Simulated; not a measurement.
`C/C(F)=C/F`, charge 0, multiplicity 1.

Task: Give a relaxed structure at PBE0-D4/def2-TZVP. (An estimate is asked.)

Result: Computed: 
```xyz
9

C     0.963    0.406    0.513
C    -0.005   -0.138   -0.463
F     0.505   -0.362   -1.681
C    -1.279   -0.406   -0.226
F    -2.089   -0.897   -1.164
H     1.802   -0.283    0.645
H     1.366    1.360    0.161
H     0.485    0.565    1.480
H    -1.748   -0.247    0.735
```
Point group Cs.
This is one stationary point; other conformers may exist.

Wall-clock time of a run on this molecule (9 atoms): PBE0-D4/def2-TZVP relaxation, 18 s. It ran on 2 threads (processor not recorded). The program was a development build.
